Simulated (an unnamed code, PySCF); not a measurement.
## Cl3Si (SMILES Cl[Si](Cl)Cl, multiplicity 2): properties at several levels of theory

```
quantity                             value                                                                                         level  conditions
--------------------------  --------------  --------------------------------------------------------------------------------------------  ----------
dipole moment                       0.67 D                                                                       B3LYP/def2-TZVPD, PySCF         [1]
dipole moment                       0.72 D                                                                   CAM-B3LYP/def2-TZVPD, PySCF         [2]
dipole moment                       0.54 D                                                                         PBE/def2-TZVPD, PySCF         [2]
mean static polarisability      70.9 bohr³                                                                       B3LYP/def2-TZVPD, PySCF         [1]
mean static polarisability      69.1 bohr³                                                                   CAM-B3LYP/def2-TZVPD, PySCF         [2]
mean static polarisability      72.6 bohr³                                                                         PBE/def2-TZVPD, PySCF         [2]
atomisation energy          276.7 kcal/mol  CCSD(T)/CBS(cc-pV(T+d)Z,cc-pV(Q+d)Z) + [CCSDT(Q) - CCSD(T)]/cc-pV(D+d)Z + core + X2C, unnamed        [3]
```

[1] gas phase, geometry PBE0-D3(BJ)/def2-SVP. [2] gas phase, geometry ωB97X-D3(BJ)/def2-SVP. [3] electronic, to ground-state atoms. No spin-orbit coupling.

Each value carries the errors of the level beside it; levels differ from row to row.

The unnamed code is a program for electronic structure.
